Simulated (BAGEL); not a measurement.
**HF/cc-pVDZ (density fitting with cc-pvqz-jkfit) run of C3HF3 (3,3,3-trifluoroprop-1-yne)**

What is the energy change on altering one bond length of C3HF3 (3,3,3-trifluoroprop-1-yne) at HF/cc-pVDZ (density fitting with cc-pvqz-jkfit)? 

The calculation is run with BAGEL 1.2.2.

6 further runs of the same task are left out: 6 that didn't finish. Runs told in other sessions of the task aren't counted.

## (1) The molecule

The species is C3HF3 (7 atoms), meant as a singlet with charge 0. SMILES: `C#CC(F)(F)F`. The coordinates come from a PBE0-D4/def2-TZVP relaxation.

Bond lengths: C1–C2 1.195 Å, C2–C3 1.461 Å, C3–F4 1.335 Å, C3–F5 1.335 Å, C3–F6 1.335 Å, C1–H7 1.066 Å. Angles: C1–C2–C3 180.0°, C2–C3–F4 111.2°, C2–C3–F5 111.2°, C2–C3–F6 111.2°, F4–C3–F5 107.7°, F4–C3–F6 107.7°, F5–C3–F6 107.7°, C2–C1–H7 180.0°.

## (2) The energy at HF/cc-pVDZ (density fitting with cc-pvqz-jkfit)

Input file job.json:

```json
{ "bagel": [

{
  "title": "molecule",
  "basis": "cc-pvdz.json",
  "df_basis": "cc-pvqz-jkfit",
  "angstrom": true,
  "geometry": [
    { "atom": "C", "xyz": [       1.240120,      -1.224310,       0.056870 ] },
    { "atom": "C", "xyz": [       0.389860,      -0.384860,       0.017830 ] },
    { "atom": "C", "xyz": [      -0.649470,       0.641190,      -0.029790 ] },
    { "atom": "F", "xyz": [      -1.829820,       0.117340,      -0.368360 ] },
    { "atom": "F", "xyz": [      -0.353670,       1.586810,      -0.924540 ] },
    { "atom": "F", "xyz": [      -0.794980,       1.236310,       1.156350 ] },
    { "atom": "H", "xyz": [       1.997970,      -1.972480,       0.091640 ] }
  ]
},

{
  "title": "hf"
},

{
  "title": "print",
  "file": "orbitals.molden",
  "orbitals": true
}

]}
```

The basis set cc-pVDZ is read from a file made from the Basis Set Exchange's data (not shown).

On the command line:

```console
$ BAGEL_NUM_THREADS=1 BAGEL job.json > job.out
```

The program printed:

```text
* using 1 threads per process

  ===============================================================
  ===============================================================

  *** Geometry ***

  { "atom" : "C", "xyz" : [      2.343487,     -2.313611,      0.107469 ] },
  { "atom" : "C", "xyz" : [      0.736729,     -0.727280,      0.033694 ] },
  { "atom" : "C", "xyz" : [     -1.227320,      1.211673,     -0.056295 ] },
  { "atom" : "F", "xyz" : [     -3.457859,      0.221740,     -0.696100 ] },
  { "atom" : "F", "xyz" : [     -0.668339,      2.998636,     -1.747127 ] },
  { "atom" : "F", "xyz" : [     -1.502294,      2.336287,      2.185185 ] },
  { "atom" : "H", "xyz" : [      3.775616,     -3.727447,      0.173175 ] },

  Number of auxiliary basis functions:      687

  Since a DF basis is specified, we compute 2- and 3-index integrals:
    o Being stored without compression. Storage requirement is 0.044 GB

  Number of basis functions:       89
  Number of electrons      :       46

    * METHOD: MOLECULE                             0.50

  *** RHF ***

  === Nuclear Repulsion ===
   231.0214861745

      * DIIS with orbital gradients will be used.

  === RHF iteration (cc-pvdz.json) ===
      0       -412.17909696          0.01899895           0.11
      1       -412.35746062          0.01298279           0.11
      2       -412.45177776          0.00172121           0.12
      3       -412.45361940          0.00093103           0.11
      4       -412.45415847          0.00011979           0.12
      5       -412.45417294          0.00003516           0.12
      6       -412.45417474          0.00001310           0.12
      7       -412.45417503          0.00000259           0.12
      8       -412.45417503          0.00000086           0.12
      9       -412.45417503          0.00000034           0.12
     10       -412.45417503          0.00000014           0.12
     11       -412.45417503          0.00000003           0.12
     12       -412.45417503          0.00000001           0.12
    * SCF iteration converged.

    * Permanent dipole moment:
           (   -0.740844,     0.731384,    -0.033974) a.u.

    * METHOD: HF                                   1.74

    * METHOD: PRINT                                0.02

  ===============================================================
```

Wall time 2.4 s (1 thread of Arm Neoverse V1, shared host); peak memory 0.15 GiB.

## (3) The distorted shape at the same level

Input file input.json:

```json
{ "bagel": [

{
  "title": "molecule",
  "basis": "cc-pvdz.json",
  "df_basis": "cc-pvqz-jkfit",
  "angstrom": "true",
  "geometry": [
    { "atom": "C", "xyz": [       1.283771,      -1.402836,      -0.298953 ] },
    { "atom": "C", "xyz": [       0.433511,      -0.563386,      -0.337993 ] },
    { "atom": "C", "xyz": [      -0.605819,       0.462664,      -0.385613 ] },
    { "atom": "F", "xyz": [      -1.786169,      -0.061186,      -0.724183 ] },
    { "atom": "F", "xyz": [      -0.310019,       1.408284,      -1.280363 ] },
    { "atom": "F", "xyz": [      -0.794980,       1.236310,       1.156350 ] },
    { "atom": "H", "xyz": [       2.041621,      -2.151006,      -0.264183 ] }
  ]
},

{ "title": "hf" },

{ "title": "print", "file": "orbitals.molden", "orbitals": "true" }

]}
```

The basis set cc-pVDZ is read from a file made from the Basis Set Exchange's data (not shown).

On the command line:

```console
$ BAGEL_NUM_THREADS=1 BAGEL input.json > input.out
```

The program printed:

```text
* using 1 threads per process

  ===============================================================
  ===============================================================

  *** Geometry ***

  { "atom" : "C", "xyz" : [      2.425976,     -2.650976,     -0.564939 ] },
  { "atom" : "C", "xyz" : [      0.819217,     -1.064645,     -0.638714 ] },
  { "atom" : "C", "xyz" : [     -1.144832,      0.874308,     -0.728703 ] },
  { "atom" : "F", "xyz" : [     -3.375370,     -0.115625,     -1.368508 ] },
  { "atom" : "F", "xyz" : [     -0.585851,      2.661271,     -2.419535 ] },
  { "atom" : "F", "xyz" : [     -1.502294,      2.336287,      2.185185 ] },
  { "atom" : "H", "xyz" : [      3.858105,     -4.064812,     -0.499234 ] },

  Number of auxiliary basis functions:      687

  Since a DF basis is specified, we compute 2- and 3-index integrals:
    o Being stored without compression. Storage requirement is 0.044 GB

  Number of basis functions:       89
  Number of electrons      :       46

    * METHOD: MOLECULE                             0.52

  *** RHF ***

  === Nuclear Repulsion ===
   218.4591567368

      * DIIS with orbital gradients will be used.

  === RHF iteration (cc-pvdz.json) ===
      0       -412.02377829          0.02120388           0.12
      1       -412.18033808          0.01758623           0.12
      2       -412.37344065          0.00205486           0.12
      3       -412.37669235          0.00103448           0.12
      4       -412.37756587          0.00018443           0.12
      5       -412.37761856          0.00007567           0.12
      6       -412.37762915          0.00003657           0.12
      7       -412.37763163          0.00001171           0.12
      8       -412.37763183          0.00000417           0.12
      9       -412.37763184          0.00000202           0.12
     10       -412.37763185          0.00000094           0.12
     11       -412.37763185          0.00000023           0.12
     12       -412.37763185          0.00000013           0.12
     13       -412.37763185          0.00000007           0.12
     14       -412.37763185          0.00000003           0.12
     15       -412.37763185          0.00000002           0.12
     16       -412.37763185          0.00000001           0.11
     17       -412.37763185          0.00000000           0.11
    * SCF iteration converged.

    * Permanent dipole moment:
           (   -0.911485,     1.142079,     0.598188) a.u.

    * METHOD: HF                                   2.35

    * METHOD: PRINT                                0.02

  ===============================================================
```

It took 3.3 s on 1 thread of Arm Neoverse V1, shared host; peak memory 0.16 GiB.

## (4) Summary of results

Level: HF/cc-pVDZ (density fitting with cc-pvqz-jkfit).

| quantity | value |
| --- | --- |
| first shape: total energy | -412.45418 Eh |
| first shape: dipole moment | 2.65 D |
| first shape: HOMO energy | -12.19 eV |
| first shape: LUMO energy | 4.18 eV |
| first shape: HOMO–LUMO gap | 16.37 eV |
| distorted shape: total energy | -412.37763 Eh |
| distorted shape: dipole moment | 4.01 D |
| distorted shape: HOMO energy | -12.58 eV |
| distorted shape: LUMO energy | 2.28 eV |
| distorted shape: HOMO–LUMO gap | 14.86 eV |
| energy change with the C3–F6 bond stretched from 1.335 to 1.735 Å | 2.083 eV |

**Reading.** With the C3–F6 bond stretched from 1.335 to 1.735 Å the energy rises by 2.08 eV (48 kcal/mol). The first shape isn't relaxed at this level, so the change isn't measured from a minimum.
